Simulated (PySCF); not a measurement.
Curvature of the energy in the electron number along the noble gases

Calculated with PySCF 2.14, in aug-cc-pV(D+d)Z, non-relativistic, aug-cc-pVDZ-PP with ECP10MDF, ECP, aug-cc-pVDZ-PP with ECP28MDF, ECP, aug-cc-pVDZ-PP with ECP60MDF, ECP: one orbital is emptied in steps, and each cell gives the departure of E from the straight line at half an electron, in eV (from a cubic fit). The exact functional gives zero.

```
species  orbital    LDA    PBE  r2SCAN   PBE0  BHandHLYP  LC-wPBE  wB97X   UHF
     Ar  3p beta  -1.43  -1.38   -1.25  -0.95      -0.55    -0.22  -0.31  0.33
     Kr  4p beta  -1.26  -1.21   -1.12  -0.85      -0.51    -0.13  -0.24  0.26
     Xe  5p beta  -1.09  -1.05   -0.96  -0.74      -0.46    -0.06  -0.17  0.20
     Rn  6p beta  -1.03  -1.00   -0.91  -0.70      -0.44    -0.04  -0.16  0.18
```

How does the mean departure depend on the functional?

LDA -1.20 eV; PBE -1.16 eV; r2SCAN -1.06 eV; PBE0 -0.81 eV; BHandHLYP -0.49 eV; LC-wPBE -0.11 eV; wB97X -0.22 eV; UHF 0.24 eV. Semilocal functionals are convex (delocalisation error), Hartree-Fock is concave or straight, and exact exchange removes curvature roughly in proportion to its share, so among the functionals the range-separated hybrids usually come closest to zero.

No spin-orbit coupling is included.

Timing: 32 timed runs behind this needed 0.1 to 4.9 s of wall time each (median 2.2 s), on one thread of Arm Neoverse V1 or Intel Xeon Platinum 8488C. The hosts were shared, so the times are rough.
